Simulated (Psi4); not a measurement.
**MgO (magnesium oxide): a chain of runs**

Wanted: a structure relaxation (CAM-B3LYP/cc-pVDZ), then the harmonic vibrations, then the energy (MP2/cc-pVTZ), then the excited states (TDA-CAM-B3LYP/cc-pVDZ) of MgO (magnesium oxide). 

Program for the calculation: Psi4 1.11.

## 1. The system as given

The species is MgO (2 atoms), meant as a singlet with charge 0. As SMILES, `[O]=[Mg]`. The shape is that of a PBE0-D4/def2-TZVP optimisation. The run starts from this shape.

Bond lengths: O1–Mg2 1.733 Å.

## 2. A structure relaxation at CAM-B3LYP/cc-pVDZ (density fitting) (run 1)

input.inp reads:

```
memory 1600 MB

molecule geom {
  0 1
  O
  Mg 1 r2

  r2 = 1.73261
}

set globals {
  basis        cc-pVDZ
  geom_maxiter 60
}

optimize("cam-b3lyp")
print_variables()
```

On the command line:

```bash
$ psi4 -n 1 input.inp input.out
```

input.out:

```text
[...]
  Running in c2v symmetry.
[...]
  Nuclear repulsion =   29.320511958444204
[...]
  Multiplicity = 1
[...]
  Nalpha       = 10
  Nbeta        = 10
[...]
    Number of basis functions: 32
[...]
   @DF-RKS iter   1:  -274.62886287640220   -1.72193e-01   5.37352e-02 DIIS/ADIIS
[...]
   @DF-RKS iter  13:  -275.17870087120440   -2.27374e-13   9.25285e-10 DIIS
[...]
  @DF-RKS Final Energy:  -275.17870087120440
   => Energetics <=
    Nuclear Repulsion Energy =             29.3205119584442038
    One-Electron Energy =                -442.4001932821570335
    Two-Electron Energy =                 156.7359567216935545
    DFT Exchange-Correlation Energy =     -18.8349762691851730
    Empirical Dispersion Energy =           0.0000000000000000
    VV10 Nonlocal Energy =                  0.0000000000000000
    Total Energy =                       -275.1787008712044553
[...]
 Multipole Moments:
 ------------------------------------------------------------------------------------
     Multipole            Electronic (a.u.)      Nuclear  (a.u.)        Total (a.u.)
 ------------------------------------------------------------------------------------
 L = 1.  Multiply by 2.5417464519 to convert [e a0] to [Debye]
 Dipole X            :          0.0000000            0.0000000            0.0000000
 Dipole Y            :          0.0000000            0.0000000            0.0000000
 Dipole Z            :          2.6299641            0.0048025            2.6347666
 Magnitude           :                                                    2.6347666
[...]
  -Total Gradient:
     Atom            X                  Y                   Z
    ------   -----------------  -----------------  -----------------
       1        0.000000000000     0.000000000000     0.000175400989
       2       -0.000000000000    -0.000000000000    -0.000079069337
[...]
```

Standard output:

```text
Optimizer: Optimization complete!
```

It took 4.8 s on 1 thread of AMD EPYC 7B13 (Zen 3), shared host; peak memory 0.34 GiB.

## 3. The harmonic vibrations at CAM-B3LYP/cc-pVDZ (density fitting) (run 2)

input.dat reads:

```
memory 1600 mb

molecule m {
  0 1
  O      0.000000     0.000000    -0.045320
  Mg     0.000000     0.000000     1.687290
  units angstrom
  symmetry c1
}

set {
  basis cc-pVDZ
  t 298.15
  rotational_symmetry_number 1
}

e, wfn = frequency('cam-b3lyp', return_wfn=True)
print_variables()
```

On the command line:

```bash
$ psi4 -n 1 input.dat output.dat
```

output.dat:

```text
[...]
  Running in c1 symmetry.
[...]
  Nuclear repulsion =   29.320511958444200
[...]
  Multiplicity = 1
[...]
  Nalpha       = 10
  Nbeta        = 10
[...]
    Number of basis functions: 32
[...]
   @DF-RKS iter   1:  -274.62886287632278   -1.72193e-01   3.17724e-02 DIIS/ADIIS
[...]
   @DF-RKS iter  12:  -275.17870040802637   -5.28075e-11   3.33964e-09 DIIS
[...]
  @DF-RKS Final Energy:  -275.17870040802637
   => Energetics <=
    Nuclear Repulsion Energy =             29.3349735461895236
    One-Electron Energy =                -442.4297891697722775
    Two-Electron Energy =                 156.7513352095027983
    DFT Exchange-Correlation Energy =     -18.8352199939464491
    Empirical Dispersion Energy =           0.0000000000000000
    VV10 Nonlocal Energy =                  0.0000000000000000
    Total Energy =                       -275.1787004080264296
[...]
  -Total Gradient:
     Atom            X                  Y                   Z
    ------   -----------------  -----------------  -----------------
       1        0.000000000000     0.000000000000     0.000593746155
       2       -0.000000000000    -0.000000000000    -0.000497216728
[...]
  ==> Harmonic Vibrational Analysis <==
[...]
  Freq [cm^-1]                 843.8415
[...]
  IR activ [km/mol]             0.4884
[...]
  Total E_0, Enthalpy at 0 [K]                                                         -275.17677846 [Eh]
[...]
  Total H, Enthalpy at  298.15 [K]                                                     -275.17340716 [Eh]
[...]
  Total G, Gibbs energy at  298.15 [K]                                                 -275.19754906 [Eh]
[...]
```

Wall time 20 s (1 thread of AMD EPYC 7B13 (Zen 3), shared host); peak memory 0.35 GiB.

## 4. The energy at MP2/cc-pVTZ (density fitting, density fitting for correlation) (run 3)

run.py reads:

```python
import psi4

psi4.set_memory(1600000000)
psi4.set_num_threads(1)
psi4.set_output_file('output.dat', False)

molecule = psi4.geometry("""
0 1
O      0.00000000     0.00000000    -0.08564239
Mg     0.00000000     0.00000000     3.18851599
units au
""")

psi4.set_options({
    'basis': 'cc-pVTZ',
    'freeze_core': 'true',
})

e = psi4.energy("mp2")
print(f'mp2 energy: {e:.10f} Eh')
```

On the command line:

```bash
$ python run.py
```

output.dat:

```text
[...]
  Running in c2v symmetry.
[...]
  Nuclear repulsion =   29.320511978409545
[...]
  Multiplicity = 1
[...]
  Nalpha       = 10
  Nbeta        = 10
[...]
    Number of basis functions: 64
[...]
   @DF-RHF iter   1:  -274.00518080102347   -6.09644e-01   2.41292e-02 DIIS/ADIIS
[...]
   @DF-RHF iter  13:  -274.37522430160419   -7.84439e-12   5.01475e-09 DIIS
[...]
    Orbital Energies [Eh]
    ---------------------
    Doubly Occupied:
       1A1   -49.042290     2A1   -20.437287     3A1    -3.785584
       1B2    -2.302344     1B1    -2.302344     4A1    -2.300405
       5A1    -1.081236     2B2    -0.353144     2B1    -0.353144
       6A1    -0.315806
[...]
  @DF-RHF Final Energy:  -274.37522430160419
   => Energetics <=
    Nuclear Repulsion Energy =             29.3205119784095452
    One-Electron Energy =                -442.8443022860777774
    Two-Electron Energy =                 139.1485660060640157
    Total Energy =                       -274.3752243016041916
[...]
 Multipole Moments:
 ------------------------------------------------------------------------------------
     Multipole            Electronic (a.u.)      Nuclear  (a.u.)        Total (a.u.)
 ------------------------------------------------------------------------------------
 L = 1.  Multiply by 2.5417464519 to convert [e a0] to [Debye]
 Dipole X            :          0.0000000            0.0000000            0.0000000
 Dipole Y            :          0.0000000            0.0000000            0.0000000
 Dipole Z            :          3.3189154            0.0048025            3.3237179
 Magnitude           :                                                    3.3237179
[...]
```

Standard output:

```text
mp2 energy: -274.7027138284 Eh
```

It took 3 s on 1 thread of AMD EPYC 7B13 (Zen 3), shared host; peak memory 0.37 GiB.

## 5. The vertical excitations at TDA-CAM-B3LYP/cc-pVDZ (density fitting, save jk yes) (run 4)

calc.dat reads:

```
memory 1600 mb

molecule system {
  0 1
  O      0.000000     0.000000    -0.045320
  Mg     0.000000     0.000000     1.687290
}

set basis cc-pVDZ
set reference rks
set save_jk true

from psi4.driver.procrouting.response.scf_response import tdscf_excitations
E, wfn = energy('cam-b3lyp', return_wfn=True)
states = tdscf_excitations(wfn, states=6, tda=True)
```

On the command line:

```bash
$ psi4 -n 1 calc.dat calc.out
```

calc.out:

```text
[...]
  Running in c2v symmetry.
[...]
  Nuclear repulsion =   29.320511958444200
[...]
  Multiplicity = 1
[...]
  Nalpha       = 10
  Nbeta        = 10
[...]
    Number of basis functions: 32
[...]
   @DF-RKS iter   1:  -274.62886287541920   -1.72193e-01   5.37352e-02 DIIS/ADIIS
[...]
   @DF-RKS iter  11:  -275.17870087016257   -6.69957e-10   4.93826e-07 DIIS
[...]
  @DF-RKS Final Energy:  -275.17870087016257
   => Energetics <=
    Nuclear Repulsion Energy =             29.3205119584442002
    One-Electron Energy =                -442.4001433174057070
    Two-Electron Energy =                 156.7359013867597071
    DFT Exchange-Correlation Energy =     -18.8349708979607726
    Empirical Dispersion Energy =           0.0000000000000000
    VV10 Nonlocal Energy =                  0.0000000000000000
    Total Energy =                       -275.1787008701625723
[...]
 Multipole Moments:
 ------------------------------------------------------------------------------------
     Multipole            Electronic (a.u.)      Nuclear  (a.u.)        Total (a.u.)
 ------------------------------------------------------------------------------------
 L = 1.  Multiply by 2.5417464519 to convert [e a0] to [Debye]
 Dipole X            :          0.0000000            0.0000000            0.0000000
 Dipole Y            :          0.0000000            0.0000000            0.0000000
 Dipole Z            :          2.6299684            0.0048025            2.6347709
 Magnitude           :                                                    2.6347709
[...]
                                    Excitation Energy         Total Energy        Oscillator Strength             Rotatory Strength
[...]
Excited State    1 (1 B2):   0.02612 au   1744.38 nm f = 0.0043
[...]
Excited State    3 (1 A1):   0.11581 au   393.44 nm f = 0.1346
[...]
```

Wall time 6.3 s (1 thread of AMD EPYC 7B13 (Zen 3), shared host); peak memory 0.29 GiB.

The roots found:

| excited state | energy (eV) | strength | label |
| --- | --- | --- | --- |
| 1 | 0.711 | 0.0043 | B2 1 |
| 2 | 0.711 | 0.0043 | B1 1 |
| 3 | 3.151 | 0.1346 | A1 1 |
| 4 | 4.433 | 0.0000 | A2 1 |
| 5 | 4.546 | 0.0000 | A1 1 |
| 6 | 4.546 | 0.0000 | A2 1 |

## 6. Results

| quantity | value |
| --- | --- |
| run 1, CAM-B3LYP/cc-pVDZ: total energy at the end | -275.17870 Eh |
| run 1, CAM-B3LYP/cc-pVDZ: dipole moment | 6.70 D |
| run 1, CAM-B3LYP/cc-pVDZ: HOMO energy | -7.37 eV |
| run 1, CAM-B3LYP/cc-pVDZ: LUMO energy | -2.64 eV |
| run 1, CAM-B3LYP/cc-pVDZ: HOMO–LUMO gap | 4.73 eV |
| run 1, CAM-B3LYP/cc-pVDZ: bond length | 1.733 Å |
| run 2, CAM-B3LYP/cc-pVDZ: harmonic wavenumber | 844 cm⁻¹ |
| run 2, CAM-B3LYP/cc-pVDZ: zero-point energy | 5.0 kJ/mol |
| run 2, CAM-B3LYP/cc-pVDZ: ideal-gas entropy at 298.15 K (symmetry number 1 as used) | 50.8 cal/(mol K) |
| run 3, MP2/cc-pVTZ: total energy | -274.70271 Eh |
| run 3, MP2/cc-pVTZ: HOMO energy (Hartree–Fock orbitals) | -8.59 eV |
| run 3, MP2/cc-pVTZ: LUMO energy (Hartree–Fock orbitals) | -1.22 eV |
| run 3, MP2/cc-pVTZ: HOMO–LUMO gap (Hartree–Fock orbitals) | 7.37 eV |
| run 3, MP2/cc-pVTZ: correlation energy (6 core orbitals frozen) | -327.5 mEh |
| run 4, TDA-CAM-B3LYP/cc-pVDZ: ground-state or mean-field energy | -275.17870 Eh |
| run 4, TDA-CAM-B3LYP/cc-pVDZ: dipole moment (CAM-B3LYP Kohn–Sham density) | 6.70 D |
| run 4, TDA-CAM-B3LYP/cc-pVDZ: HOMO energy (CAM-B3LYP Kohn–Sham orbitals) | -7.37 eV |
| run 4, TDA-CAM-B3LYP/cc-pVDZ: LUMO energy (CAM-B3LYP Kohn–Sham orbitals) | -2.64 eV |
| run 4, TDA-CAM-B3LYP/cc-pVDZ: HOMO–LUMO gap (CAM-B3LYP Kohn–Sham orbitals) | 4.73 eV |
| run 4, TDA-CAM-B3LYP/cc-pVDZ: lowest excitation energy | 0.71 eV |

The one mode (run 2, CAM-B3LYP/cc-pVDZ) is real, so the shape is a minimum at this level. The brightest of the 6 transitions from the ground state lies at 3.15 eV (393 nm, f = 0.135); the lowest, at 0.71 eV, has f = 0.004.
